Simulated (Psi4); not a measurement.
# SiNH5 (SMILES [SiH3]N): HSE06/def2-TZVP

Aim: the energy change on altering one bond length of SiNH5 at HSE06/def2-TZVP, from 2 runs. 

Program for the calculation: Psi4 1.11.

## (1) Starting point

The species is SiNH5 (7 atoms), meant as a singlet with charge 0. SMILES: `[SiH3]N`. The shape is that of a PBE0-D4/def2-TZVP optimisation.

Bond lengths: Si1–N2 1.720 Å, Si1–H3 1.486 Å, Si1–H4 1.486 Å, Si1–H5 1.494 Å, N2–H6 1.007 Å, N2–H7 1.007 Å. Angles: Si1–N2–H6 119.6°, Si1–N2–H7 119.6°, N2–Si1–H3 107.9°, N2–Si1–H4 107.9°, N2–Si1–H5 116.0°, H6–N2–H7 110.7°, H3–Si1–H4 110.5°, H3–Si1–H5 107.3°, H4–Si1–H5 107.3°.

## (2) Energy and gradient at HSE06/def2-TZVP

The input, job.py:

```python
import psi4

psi4.set_memory(2200000000)
psi4.set_num_threads(1)
psi4.set_output_file('run.log', False)

m = psi4.geometry("""
0 1
Si    -0.78047579    -0.55312284    -0.79812583
N      1.15605885     0.65889081     1.51419975
H     -0.03461978    -3.22449638    -1.23461477
H     -3.42639472    -0.41024064     0.13027772
H     -0.69528693     0.76104940    -3.29562567
H      0.73997896     2.33991558     2.30448321
H      3.04075831     0.42804186     1.37936779
units bohr
symmetry c1
""")

psi4.set_options({
    'reference': 'rks',
    'puream': True,
    'e_convergence': 1e-09,
    'd_convergence': 1e-08,
    'scf_type': 'pk',
    'dft_radial_points': 99,
    'dft_spherical_points': 590,
})

result, w = psi4.gradient("hse06/def2-TZVP", molecule=m, return_wfn=True)
psi4.oeprop(w, "MAYER_INDICES", "WIBERG_LOWDIN_INDICES", "QUADRUPOLE")
print('gradient / Eh bohr^-1')
print(result.np.round(6))
print(f'energy = {w.energy():.10f} Eh')
```

Launch:

```
$ python job.py
```

run.log:

```text
[...]
  Running in c1 symmetry.
[...]
  Nuclear repulsion =   64.839844746649206
[...]
  Multiplicity = 1
[...]
  Nalpha       = 13
  Nbeta        = 13
[...]
    Number of basis functions: 98
[...]
   @RKS iter   1:  -346.84563324845385   -1.84950e-01   8.54877e-03 ADIIS/DIIS
[...]
   @RKS iter  10:  -347.12714051461347   -6.19593e-12   3.78612e-09 DIIS
[...]
    Orbital Energies [Eh]
    ---------------------
    Doubly Occupied:
       1A    -66.230922     2A    -14.346684     3A     -5.304121
       4A     -3.637954     5A     -3.637579     6A     -3.637066
       7A     -0.857567     8A     -0.537186     9A     -0.492217
      10A     -0.398385    11A     -0.343884    12A     -0.333254
      13A     -0.257658
[...]
  @RKS Final Energy:  -347.12714051461347
   => Energetics <=
    Nuclear Repulsion Energy =             64.8398447466492058
    One-Electron Energy =                -607.6033935091791136
    Two-Electron Energy =                 218.4025127285041776
    DFT Exchange-Correlation Energy =     -22.7661044805877317
    Empirical Dispersion Energy =           0.0000000000000000
    VV10 Nonlocal Energy =                  0.0000000000000000
    Total Energy =                       -347.1271405146134725
[...]
  -Total Gradient:
     Atom            X                  Y                   Z
    ------   -----------------  -----------------  -----------------
       1        0.000285377390     0.000222134954     0.000226045629
       2       -0.000291288428    -0.000300491105    -0.000073311818
       3        0.000055177089    -0.000173695439    -0.000017426930
       4       -0.000171499866     0.000011588578     0.000073994951
       5        0.000003128942     0.000074436196    -0.000140594685
       6       -0.000093983290     0.000220283386     0.000027644722
       7        0.000222009678    -0.000042312897    -0.000098800703
[...]
 Multipole Moments:
 ------------------------------------------------------------------------------------
     Multipole            Electronic (a.u.)      Nuclear  (a.u.)        Total (a.u.)
 ------------------------------------------------------------------------------------
 L = 1.  Multiply by 2.5417464519 to convert [e a0] to [Debye]
 Dipole X            :          0.2413624            0.1220526            0.3634149
 Dipole Y            :          0.1034687            0.2767427            0.3802114
 Dipole Z            :          0.3870133           -0.2689404            0.1180729
 Magnitude           :                                                    0.5390476
 L = 2.  Multiply by 1.3450342976 to convert [e a0^2] to [Debye ang]
 Quadrupole XX       :        -54.3665909           39.5061896          -14.8604013
 Quadrupole XY       :        -14.7074921           14.9986427            0.2911506
[...]
```

On the terminal:

```text
gradient / Eh bohr^-1
[[ 2.85e-04  2.22e-04  2.26e-04]
 [-2.91e-04 -3.00e-04 -7.30e-05]
 [ 5.50e-05 -1.74e-04 -1.70e-05]
 [-1.71e-04  1.20e-05  7.40e-05]
 [ 3.00e-06  7.40e-05 -1.41e-04]
 [-9.40e-05  2.20e-04  2.80e-05]
 [ 2.22e-04 -4.20e-05 -9.90e-05]]
energy = -347.1271405146 Eh
```

It took 41 s on 1 thread of Intel Xeon Platinum 8488C (Sapphire Rapids), shared host; peak memory 0.99 GiB.

## (3) The distorted shape at the same level

The input, input.json:

```json
{
  "schema_name": "qcschema_input",
  "schema_version": 1,
  "molecule": {
    "schema_name": "qcschema_molecule",
    "schema_version": 2,
    "symbols": ["Si", "N", "H", "H", "H", "H", "H"],
    "geometry": [-0.44760053, -1.89799179, -1.43037528, 1.48893411, -0.68597814, 0.8819503, 0.29825547, -4.56936533, -1.86686422, -3.09351946, -1.75510959, -0.50197173, -0.36241168, -0.58381955, -3.92787512, 0.73997896, 2.33991558, 2.30448321, 3.37363356, -0.91682709, 0.74711834],
    "molecular_charge": 0,
    "molecular_multiplicity": 1,
    "fix_symmetry": "c1",
    "fix_com": true,
    "fix_orientation": true
  },
  "driver": "gradient",
  "model": {
    "method": "hse06",
    "basis": "def2-TZVP"
  },
  "keywords": {
    "puream": true,
    "e_convergence": 1e-09,
    "d_convergence": 1e-08,
    "scf_type": "pk",
    "dft_radial_points": 99,
    "dft_spherical_points": 590
  }
}
```

Launch:

```
$ psi4 --qcschema input.json -n 1 --memory 2200MB
```

stdout:

```text
[...]
  Running in c1 symmetry.
[...]
  Nuclear repulsion =   62.354015041287226
[...]
  Multiplicity = 1
[...]
  Nalpha       = 13
  Nbeta        = 13
[...]
    Number of basis functions: 98
[...]
   @RKS iter   1:  -346.53128623189394   -9.53667e-02   9.46613e-03 DIIS/ADIIS
[...]
   @RKS iter  13:  -346.98062299117680   -6.82121e-13   1.45007e-09 DIIS
[...]
    Orbital Energies [Eh]
    ---------------------
    Doubly Occupied:
       1A    -66.234082     2A    -14.384396     3A     -5.307057
       4A     -3.641063     5A     -3.640408     6A     -3.639934
       7A     -0.820083     8A     -0.532900     9A     -0.426199
      10A     -0.363525    11A     -0.342901    12A     -0.321748
      13A     -0.253177
[...]
  @RKS Final Energy:  -346.98062299117680
   => Energetics <=
    Nuclear Repulsion Energy =             62.3540150412872265
    One-Electron Energy =                -602.6520468593244004
    Two-Electron Energy =                 215.9391069827268552
    DFT Exchange-Correlation Energy =     -22.6216981558664401
    Empirical Dispersion Energy =           0.0000000000000000
    VV10 Nonlocal Energy =                  0.0000000000000000
    Total Energy =                       -346.9806229911768014
[...]
 Multipole Moments:
 ------------------------------------------------------------------------------------
     Multipole            Electronic (a.u.)      Nuclear  (a.u.)        Total (a.u.)
 ------------------------------------------------------------------------------------
 L = 1.  Multiply by 2.5417464519 to convert [e a0] to [Debye]
 Dipole X            :         -4.7915080            5.1120682            0.3205602
 Dipole Y            :         37.2197928          -36.8589380            0.3608548
 Dipole Z            :         17.1819310          -17.0967113            0.0852196
 Magnitude           :                                                    0.4901402
[...]
  -Total Gradient:
     Atom            X                  Y                   Z
    ------   -----------------  -----------------  -----------------
       1        0.007763465942    -0.014613338676     0.001452534256
       2        0.022825650261    -0.051805095199    -0.039211690638
       3       -0.002866498380     0.000900375075    -0.002197627025
       4       -0.000446134736     0.001178191125     0.000624579876
       5        0.000364243040     0.001168447540     0.000387997329
       6       -0.022312674924     0.077000403173     0.042468567857
       7       -0.005317142202    -0.013820666264    -0.003527087094
[...]
```

The result, in JSON:

```text
{
 "driver": "gradient",
 "model": {
  "method": "hse06",
  "basis": "def2-TZVP"
 },
 "success": true,
 "return_result": [0.0077634659423336215, -0.014613338676410337, 0.001452534255947123, 0.02282565026082302, -0.051805095199418845, -0.039211690638243216, -0.002866498380038371, 0.0009003750748401568, -0.0021976270245210247, -0.000446134736405826, 0.0011781911253602173, 0.0006245798761438034, 0.00036424303972583047, 0.0011684475396432359, 0.00038799732934419184, -0.022312674924003337, 0.07700040317313515, 0.042468567856862975, -0.005317142201866132, -0.013820666264304348, -0.0035270870936893644],
 "properties": {
  "calcinfo_nbasis": 98,
  "calcinfo_nmo": 98,
  "calcinfo_nalpha": 13,
  "calcinfo_nbeta": 13,
  "calcinfo_natom": 7,
  "nuclear_repulsion_energy": 62.35401504128723,
  "return_energy": -346.9806229911768,
  "return_gradient": [0.0077634659423336215, -0.014613338676410337, 0.001452534255947123, 0.02282565026082302, -0.051805095199418845, -0.039211690638243216, -0.002866498380038371, 0.0009003750748401568, -0.0021976270245210247, -0.000446134736405826, 0.0011781911253602173, 0.0006245798761438034, 0.00036424303972583047, 0.0011684475396432359, 0.00038799732934419184, -0.022312674924003337, 0.07700040317313515, 0.042468567856862975, -0.005317142201866132, -0.013820666264304348, -0.0035270870936893644],
  "scf_one_electron_energy": -602.6520468593244,
  "scf_two_electron_energy": 215.93910698272686,
  "scf_xc_energy": -22.62169815586644,
  "scf_dipole_moment": [0.32056022410654705, 0.3608548028443721, 0.08521962702433683],
  "scf_total_energy": -346.9806229911768,
  "scf_total_gradient": [0.0077634659423336215, -0.014613338676410337, 0.001452534255947123, 0.02282565026082302, -0.051805095199418845, -0.039211690638243216, -0.002866498380038371, 0.0009003750748401568, -0.0021976270245210247, -0.000446134736405826, 0.0011781911253602173, 0.0006245798761438034, 0.00036424303972583047, 0.0011684475396432359, 0.00038799732934419184, -0.022312674924003337, 0.07700040317313515, 0.042468567856862975, -0.005317142201866132, -0.013820666264304348, -0.0035270870936893644],
  "scf_iterations": 13
 }
}
```

It took 54 s on 1 thread of Intel Xeon Platinum 8488C (Sapphire Rapids), shared host; peak memory 0.98 GiB.

## (4) What came out

At HSE06/def2-TZVP:

| quantity | value |
| --- | --- |
| first shape: total energy | -347.12714 Eh |
| first shape: dipole moment | 1.37 D |
| first shape: HOMO energy | -7.01 eV |
| first shape: LUMO energy | -0.02 eV |
| first shape: HOMO–LUMO gap | 6.99 eV |
| first shape: largest force on an atom | 0.022 eV/Å |
| distorted shape: total energy | -346.98062 Eh |
| distorted shape: dipole moment | 1.25 D |
| distorted shape: HOMO energy | -6.89 eV |
| distorted shape: LUMO energy | -3.57 eV |
| distorted shape: HOMO–LUMO gap | 3.32 eV |
| distorted shape: largest force on an atom | 4.665 eV/Å |
| energy change with the N2–H6 bond stretched from 1.007 to 1.813 Å | 3.987 eV |

What this shows: One bond (distorted shape) is far stretched, which a spin-restricted single reference describes badly; a broken-symmetry solution may lie lower. With the N2–H6 bond stretched from 1.007 to 1.813 Å the energy rises by 3.99 eV (92 kcal/mol). A restricted reference can't describe the breaking bond well at this length.
